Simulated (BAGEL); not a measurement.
# C4H3F (SMILES FC=C1C=C1), step by step

We compute a single-point energy (HF/cc-pVDZ), then a single-point energy (NEVPT2(4,4)/cc-pVDZ) of C4H3F. 

Program for the calculation: BAGEL 1.2.2.

## (1) Starting point

C4H3F has 8 atoms, charge 0, and is taken as a singlet. As SMILES, `FC=C1C=C1`. The C2–C3 distance was set to 2.090 Å, away from the relaxed value.

Bond lengths: F1–C2 1.366 Å, C3–C4 1.450 Å, C3–C5 1.455 Å, C4–C5 1.319 Å, C2–H6 1.077 Å, C4–H7 1.062 Å, C5–H8 1.062 Å. Angles: C3–C4–C5 63.2°, C4–C3–C5 54.0°, C3–C5–C4 62.8°, F1–C2–H6 112.1°, C3–C4–H7 146.4°, C5–C4–H7 150.4°, C3–C5–H8 146.8°, C4–C5–H8 150.4°. A long bond or contact: C2–C3 2.090 Å.

## (2) The energy at HF/cc-pVDZ (density fitting with svp-jkfit) (run 1)

File input.json:

```json
{ "bagel" : [

{
  "title" : "molecule",
  "basis" : "cc-pvdz.json",
  "df_basis" : "svp-jkfit",
  "angstrom" : true,
  "geometry" : [
    { "atom" : "F", "xyz" : [      -1.243588,       1.658108,       2.342870 ] },
    { "atom" : "C", "xyz" : [      -0.236228,       1.675398,       1.420750 ] },
    { "atom" : "C", "xyz" : [       0.014090,       0.106820,       0.063210 ] },
    { "atom" : "C", "xyz" : [       0.691620,      -0.551450,      -1.037450 ] },
    { "atom" : "C", "xyz" : [      -0.348830,      -1.175830,      -0.519340 ] },
    { "atom" : "H", "xyz" : [       0.367512,       2.563938,       1.497640 ] },
    { "atom" : "H", "xyz" : [       1.485380,      -0.506950,      -1.741700 ] },
    { "atom" : "H", "xyz" : [      -1.011570,      -2.005410,      -0.498770 ] }
  ]
},

{ "title" : "hf" },

{ "title" : "print", "file" : "orbitals.molden", "orbitals" : true }

]}
```

The basis set cc-pVDZ is read from a file made from the Basis Set Exchange's data (not shown).

The run is started by

```sh
BAGEL_NUM_THREADS=1 BAGEL input.json > input.out
```

Output:

```text
* using 1 threads per process

  ===============================================================
  ===============================================================

  *** Geometry ***

  { "atom" : "F", "xyz" : [     -2.350041,      3.133370,      4.427383 ] },
  { "atom" : "C", "xyz" : [     -0.446406,      3.166043,      2.684828 ] },
  { "atom" : "C", "xyz" : [      0.026626,      0.201861,      0.119450 ] },
  { "atom" : "C", "xyz" : [      1.306972,     -1.042089,     -1.960496 ] },
  { "atom" : "C", "xyz" : [     -0.659193,     -2.221997,     -0.981410 ] },
  { "atom" : "H", "xyz" : [      0.694497,      4.845141,      2.830129 ] },
  { "atom" : "H", "xyz" : [      2.806961,     -0.957997,     -3.291336 ] },
  { "atom" : "H", "xyz" : [     -1.911590,     -3.789676,     -0.942539 ] },

  Number of auxiliary basis functions:      431

  Since a DF basis is specified, we compute 2- and 3-index integrals:
    o Being stored without compression. Storage requirement is 0.025 GB

  Number of basis functions:       85
  Number of electrons      :       36

    * METHOD: MOLECULE                             0.43

  *** RHF ***

  === Nuclear Repulsion ===
   127.5921290091

      * DIIS with orbital gradients will be used.

  === RHF iteration (cc-pvdz.json) ===
      0       -252.14102405          0.01204516           0.09
      1       -252.25300492          0.00645395           0.09
      2       -252.28723932          0.00239906           0.09
      3       -252.29299821          0.00083070           0.09
      4       -252.29400244          0.00050436           0.09
      5       -252.29456670          0.00026909           0.10
      6       -252.29492177          0.00018798           0.09
      7       -252.29506550          0.00005914           0.09
      8       -252.29507621          0.00003367           0.09
      9       -252.29507931          0.00001211           0.09
     10       -252.29507954          0.00000533           0.09
     11       -252.29507958          0.00000203           0.09
     12       -252.29507958          0.00000085           0.09
     13       -252.29507958          0.00000046           0.10
     14       -252.29507958          0.00000023           0.10
     15       -252.29507958          0.00000017           0.07
     16       -252.29507958          0.00000013           0.07
     17       -252.29507958          0.00000011           0.07
     18       -252.29507958          0.00000008           0.07
     19       -252.29507958          0.00000005           0.09
     20       -252.29507958          0.00000004           0.10
     21       -252.29507958          0.00000001           0.10
     22       -252.29507958          0.00000001           0.10
    * SCF iteration converged.

    * Permanent dipole moment:
           (   -0.756063,     1.659902,     1.892335) a.u.

    * METHOD: HF                                   2.33

    * METHOD: PRINT                                0.01

  ===============================================================
```

Run time: 3.3 s. Hardware: 1 thread of Intel Xeon at 2.50GHz (Skylake/Cascade Lake), shared host; peak memory 0.14 GiB.

## (3) The energy at NEVPT2(4,4)/cc-pVDZ (density fitting with svp-jkfit, property bond stretch) (run 2)

File nevpt2.json:

```json
{ "bagel" : [

{
  "title" : "molecule",
  "basis" : "cc-pvdz.json",
  "df_basis" : "svp-jkfit",
  "angstrom" : true,
  "geometry" : [
    { "atom" : "F", "xyz" : [   -1.243588,    1.658108,    2.342870 ] },
    { "atom" : "C", "xyz" : [   -0.236228,    1.675398,    1.420750 ] },
    { "atom" : "C", "xyz" : [    0.014090,    0.106820,    0.063210 ] },
    { "atom" : "C", "xyz" : [    0.691620,   -0.551450,   -1.037450 ] },
    { "atom" : "C", "xyz" : [   -0.348830,   -1.175830,   -0.519340 ] },
    { "atom" : "H", "xyz" : [    0.367512,    2.563938,    1.497640 ] },
    { "atom" : "H", "xyz" : [    1.485380,   -0.506950,   -1.741700 ] },
    { "atom" : "H", "xyz" : [   -1.011570,   -2.005410,   -0.498770 ] }
  ]
},
{ "title" : "hf" },
{ "title" : "casscf", "nstate" : 1, "nact" : 4, "nclosed" : 16, "active" : [15, 18, 19, 20], "maxiter" : 200, "natocc" : true },
{ "title" : "nevpt2", "nstate" : 1, "nact" : 4, "nclosed" : 16, "active" : [15, 18, 19, 20], "maxiter" : 200, "natocc" : true, "ncore" : 5 }

]}
```

The basis set cc-pVDZ is read from a file made from the Basis Set Exchange's data (not shown).

The run is started by

```sh
BAGEL_NUM_THREADS=1 BAGEL nevpt2.json > nevpt2.out
```

Output:

```text
* using 1 threads per process

  ===============================================================
  ===============================================================

  *** Geometry ***

  { "atom" : "F", "xyz" : [     -2.350041,      3.133370,      4.427383 ] },
  { "atom" : "C", "xyz" : [     -0.446406,      3.166043,      2.684828 ] },
  { "atom" : "C", "xyz" : [      0.026626,      0.201861,      0.119450 ] },
  { "atom" : "C", "xyz" : [      1.306972,     -1.042089,     -1.960496 ] },
  { "atom" : "C", "xyz" : [     -0.659193,     -2.221997,     -0.981410 ] },
  { "atom" : "H", "xyz" : [      0.694497,      4.845141,      2.830129 ] },
  { "atom" : "H", "xyz" : [      2.806961,     -0.957997,     -3.291336 ] },
  { "atom" : "H", "xyz" : [     -1.911590,     -3.789676,     -0.942539 ] },

  Number of auxiliary basis functions:      431

  Since a DF basis is specified, we compute 2- and 3-index integrals:
    o Being stored without compression. Storage requirement is 0.025 GB

  Number of basis functions:       85
  Number of electrons      :       36

    * METHOD: MOLECULE                             0.47

  *** RHF ***

  === Nuclear Repulsion ===
   127.5921290091

      * DIIS with orbital gradients will be used.

  === RHF iteration (cc-pvdz.json) ===
      0       -252.14102405          0.01204516           0.09
      1       -252.25300492          0.00645395           0.10
      2       -252.28723932          0.00239906           0.10
      3       -252.29299821          0.00083070           0.10
      4       -252.29400244          0.00050436           0.10
      5       -252.29456670          0.00026909           0.08
      6       -252.29492177          0.00018798           0.09
      7       -252.29506550          0.00005914           0.10
      8       -252.29507621          0.00003367           0.10
      9       -252.29507931          0.00001211           0.10
     10       -252.29507954          0.00000533           0.10
     11       -252.29507958          0.00000203           0.10
     12       -252.29507958          0.00000085           0.10
     13       -252.29507958          0.00000046           0.10
     14       -252.29507958          0.00000023           0.11
     15       -252.29507958          0.00000017           0.10
     16       -252.29507958          0.00000013           0.10
     17       -252.29507958          0.00000011           0.08
     18       -252.29507958          0.00000008           0.10
     19       -252.29507958          0.00000005           0.08
     20       -252.29507958          0.00000004           0.08
     21       -252.29507958          0.00000001           0.08
     22       -252.29507958          0.00000001           0.08
    * SCF iteration converged.

    * Permanent dipole moment:
           (   -0.756063,     1.659902,     1.892335) a.u.

    * METHOD: HF                                   2.44

  ---------------------------
      CASSCF calculation
  ---------------------------

    ==== Active orbitals : =====
         Orbital 15
         Orbital 18
         Orbital 19
         Orbital 20
    ============================

    * nstate   :      1
    * nclosed  :     16
    * nact     :      4
    * nvirt    :     65
  === CASSCF iteration (cc-pvdz.json) ===

    * Using the second-order algorithm

      0  0      -252.31911294     4.31e-03      0.05

      1  0      -252.33981907     3.93e-03      0.79

      2  0      -252.34496136     2.98e-03      0.85

      3  0      -252.34898287     2.72e-03      0.90

      4  0      -252.35229726     2.27e-03      0.86

      5  0      -252.35443971     1.63e-03      0.83

      6  0      -252.35547940     1.02e-03      0.64

      7  0      -252.35587188     5.83e-04      0.85

      8  0      -252.35599605     3.13e-04      0.76

      9  0      -252.35603135     1.62e-04      0.88

     10  0      -252.35604081     8.30e-05      0.76

     11  0      -252.35604327     4.20e-05      1.04

     12  0      -252.35604390     2.12e-05      0.97

     13  0      -252.35604406     1.06e-05      0.91

     14  0      -252.35604410     5.34e-06      0.86

     15  0      -252.35604411     2.68e-06      1.01

     16  0      -252.35604411     1.35e-06      0.85

     17  0      -252.35604411     6.75e-07      0.69

     18  0      -252.35604411     3.39e-07      0.67

     19  0      -252.35604411     1.70e-07      0.76

     20  0      -252.35604411     8.52e-08      0.67

     21  0      -252.35604411     4.27e-08      0.60

     22  0      -252.35604411     2.14e-08      0.45

     23  0      -252.35604411     1.07e-08      0.43

     24  0      -252.35604411     5.39e-09      0.44

    * Second-order optimization converged. *

     guess   0:   closed 11..                 open ....

  === FCI iteration ===

      0  0      -252.25785555     3.47e-02      0.00
      1  0      -252.33337206     1.67e-02      0.00
      2  0      -252.35285479     8.42e-03      0.00
      3  0      -252.35593020     1.53e-03      0.00
      4  0      -252.35604076     2.54e-04      0.00
      5  0      -252.35604408     2.10e-05      0.00
      6  0      -252.35604411     5.31e-06      0.00
      7  0      -252.35604411     5.19e-06      0.00
      8  0      -252.35604411     1.42e-06      0.00
      9  0      -252.35604411     2.81e-07      0.00
     10  0      -252.35604411     4.78e-08      0.00
     11  0      -252.35604411     2.97e-09      0.00
     12  0      -252.35604411     2.74e-10      0.00
     13  0 *    -252.35604411     4.09e-11      0.00

     * ci vector, state   0, <S^2> = 0.0000
       22..     0.8836746836
       2.2.    -0.4254952198
       .2.2    -0.1448895269
       ..22     0.0738448032
       ba.2    -0.0618158026
       ab.2    -0.0618158026

    * METHOD: CASSCF                              18.73

    * freezing 5 orbitals

  === DF-NEVPT2 calculation ===

    * 3-index integral transformation done
    * assembly done

      NEVPT2 correlation energy:   -0.6711742759      0.30

          (+0)     -0.4496337649
          (+0)'    -0.0857907868
          (+1)     -0.0233738909
          (+1)'    -0.0000063311
          (+2)     -0.0018480792
          (-1)     -0.0982917993
          (-1)'    -0.0035619977
          (-2)     -0.0086676260

      NEVPT2 total energy:       -253.0272183906

    * METHOD: NEVPT2                               0.49

  ===============================================================
```

Wall time 23 s (1 thread of Intel Xeon at 2.50GHz (Skylake/Cascade Lake), shared host); peak memory 0.14 GiB.

## (4) Summary of results

| quantity | value |
| --- | --- |
| run 1, HF/cc-pVDZ: total energy | -252.29508 Eh |
| run 1, HF/cc-pVDZ: dipole moment | 6.68 D |
| run 1, HF/cc-pVDZ: HOMO energy | -6.20 eV |
| run 1, HF/cc-pVDZ: LUMO energy | 2.78 eV |
| run 1, HF/cc-pVDZ: HOMO–LUMO gap | 8.98 eV |
| run 2, NEVPT2(4,4)/cc-pVDZ: total energy | -253.02722 Eh |
